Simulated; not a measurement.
Relaxation of C$_{4}$H$_{10}$S (15 atoms, charge 0, multiplicity 1), to a largest force component of 0.015 eV/Å in at most 40 steps.

Level of theory: RKS PBE0-D4/STO-3G.

```xyz
15
Properties=species:S:1:pos:R:3
C -0.408 1.480 1.086
C 0.492 0.544 0.396
C -0.236 -0.630 -0.311
C 0.895 -1.641 -0.793
S -1.204 -0.096 -1.744
H 0.113 2.279 1.647
H -1.037 2.074 0.352
H -1.088 1.022 1.760
H 1.171 0.167 1.212
H 1.135 1.093 -0.288
H -0.888 -1.126 0.431
H 1.863 -1.159 -0.524
H 0.805 -2.531 -0.266
H 0.874 -1.680 -1.854
H -2.175 0.500 -1.018
```

Question: Where does it end, and by what steps?

Answer: The forces met the threshold. The force dipped under the threshold on the way, but the program's further checks kept it going. Limits of this set-up: minimal basis. After 17 steps the energy has fallen by 0.631 eV; H12 moved furthest, 0.96 Å.

| step | energy less start (eV) | largest force component (eV/Å) | accepted |
| --- | --- | --- | --- |
| 0 | 0.0000 | 4.477 | yes |
| 1 | -0.4525 | 1.209 | yes |
| 2 | -0.4928 | 0.255 | yes |
| 3 | -0.4965 | 0.041 | yes |
| 4 | -0.4967 | 0.014 | yes |
| 5 | -0.4969 | 0.011 | yes |
| 6 | -0.4970 | 0.017 | yes |
| 7 | -0.4974 | 0.053 | yes |
| 8 | -0.4715 | 0.802 | no |
| 9 | -0.5010 | 0.171 | yes |
| 10 | -0.5073 | 0.282 | yes |
| 11 | -0.5200 | 0.616 | yes |
| 12 | -0.5811 | 0.190 | yes |
| 13 | -0.6171 | 0.108 | yes |
| 14 | -0.6183 | 0.290 | yes |
| 15 | -0.6273 | 0.220 | yes |
| 16 | -0.6312 | 0.025 | yes |
| 17 | -0.6314 | 0.006 | yes |

```xyz
15
Properties=species:S:1:pos:R:3
C -0.493 1.520 1.142
C 0.502 0.512 0.532
C -0.170 -0.575 -0.361
C 0.894 -1.597 -0.833
S -1.009 0.102 -1.836
H 0.031 2.222 1.802
H -0.993 2.100 0.356
H -1.261 1.002 1.731
H 1.039 0.000 1.346
H 1.253 1.053 -0.064
H -0.910 -1.111 0.258
H 1.651 -1.106 -1.457
H 1.400 -2.046 0.031
H 0.429 -2.399 -1.420
H -2.052 0.616 -1.142
```

Whether the end is a true minimum wasn't checked by a vibrational analysis.

Run time: 120 s on 1 thread of Intel(R) Xeon(R) Platinum 8488C (Sapphire Rapids), with other jobs on the host, peak memory 0.15 GiB.
